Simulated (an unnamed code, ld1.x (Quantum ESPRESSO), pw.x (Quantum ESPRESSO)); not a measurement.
**Equation-of-state test of one TM potential (Cm (Z = 96))**

ld1.x (Quantum ESPRESSO) 7.5 input, shortened:

```
&input
   title='Cm', zed=96., rel=1, dft='PBE', iswitch=3,
   config='[Rn] 5f7 6d1.5 7s1.5 7p0'
 /
 &inputp
   pseudotype=2, tm=.true., lloc=0,
   nlcc=.true., rcore=1.00
 /
4
7P  2  1   0.00   0.00  4.00  4.00  0.0
6D  3  2   1.50   0.00  3.90  3.90  0.0
5F  4  3   7.00   0.00  1.55  1.55  0.0
7S  1  0   1.50   0.00  3.05  3.05  0.0
 &test
   configts(1)='5f7 6d1.5 7s1.5 7p0'
 /
```

Atomic tests: cutoffs needed: 120 Ry and 140 Ry (the cutoffs (Ry, on a coarse ladder) from which the occupation-weighted sum of valence levels, in a spherical-Bessel basis at the reference potential, stays within 10 and 1 mRy of its value at 400 Ry); ghost test: no extra level below or beside the all-electron valence levels (p, d, f, s tested) (spherical-Bessel basis up to 400 Ry, 20 bohr box); configuration tests: 2 of 7 tests not solved or not reliable.

Crystal test: fcc Cm in pw.x 7.5, no spin, 12³ k-points, Fermi–Dirac smearing 0.01 Ry, cutoffs 170/680 Ry. The lattice is a test structure that the element need not adopt, and mesh and smearing are coarse. Spin polarisation and strong correlation are left out, which matters for this element.

pw.x input:

```
&control
  calculation='scf', prefix='x', pseudo_dir='./', outdir='./tmp', tstress=.true., disk_io='none'
/
&system
  ibrav=0, nat=1, ntyp=1, ecutwfc=170, ecutrho=680, nbnd=12,
  occupations='smearing', smearing='fd', degauss=0.01
/
&electrons
  conv_thr=1e-09, mixing_beta=0.4, electron_maxstep=70
/
ATOMIC_SPECIES
Cm 1.0 Cm.UPF
CELL_PARAMETERS angstrom
  0.00000000 2.46547199 2.46547199
  2.46547199 0.00000000 2.46547199
  2.46547199 2.46547199 0.00000000
ATOMIC_POSITIONS crystal
Cm 0.0000 0.0000 0.0000
K_POINTS automatic
12 12 12 0 0 0
```

```bash
pw.x < Cm.scf.in > Cm.scf.out
```

How does the run end?

It converges; the pressure is -11.09 GPa against -11.93 GPa from all-electron LAPW. The largest radius (4.00 bohr) exceeds half the bond length (3.29 bohr), so the spheres overlap, which is one possible source of error among others. Atomic configuration tests: 2 of 7 tests not solved or not reliable. The log shows:

```
     number of k points=    72  Fermi-Dirac smearing, width (Ry)=  0.0100
     iteration #  1     ecut=   170.00 Ry     beta= 0.40
     total energy              =     -92.69332229 Ry
     estimated scf accuracy    <       0.02993369 Ry
     iteration #  2     ecut=   170.00 Ry     beta= 0.40
     total energy              =     -92.69190784 Ry
     estimated scf accuracy    <       0.17325643 Ry
     iteration #  3     ecut=   170.00 Ry     beta= 0.40
     total energy              =     -92.70687402 Ry
     estimated scf accuracy    <       0.00102026 Ry
     iteration #  4     ecut=   170.00 Ry     beta= 0.40
     total energy              =     -92.70706108 Ry
     estimated scf accuracy    <       0.00008229 Ry
     iteration #  5     ecut=   170.00 Ry     beta= 0.40
     total energy              =     -92.70707454 Ry
     estimated scf accuracy    <       0.00000824 Ry
     iteration #  6     ecut=   170.00 Ry     beta= 0.40
     total energy              =     -92.70707617 Ry
     estimated scf accuracy    <       0.00000215 Ry
     iteration #  7     ecut=   170.00 Ry     beta= 0.40
     total energy              =     -92.70707531 Ry
     estimated scf accuracy    <       0.00000537 Ry
     iteration #  8     ecut=   170.00 Ry     beta= 0.40
     total energy              =     -92.70707561 Ry
     estimated scf accuracy    <       0.00000006 Ry
     iteration #  9     ecut=   170.00 Ry     beta= 0.40
     the Fermi energy is     9.1902 ev
!    total energy              =     -92.70707562 Ry
     estimated scf accuracy    <          8.8E-10 Ry
     smearing contrib. (-TS)   =      -0.06200749 Ry
     The total energy is F=E-TS. E is the sum of the following terms:
     one-electron contribution =      -2.92082788 Ry
     hartree contribution      =      13.73116599 Ry
     xc contribution           =     -54.25175407 Ry
     ewald contribution        =     -49.20365217 Ry
     convergence has been achieved in   9 iterations
          total   stress  (Ry/bohr**3)                   (kbar)     P=     -110.91
     Message from routine punch:
     Nothing written, as per user request (disk_io='none')
```

Cost: one of the runs behind this took 2.7 s on one thread of Arm Neoverse V1. The machine was shared with other jobs.
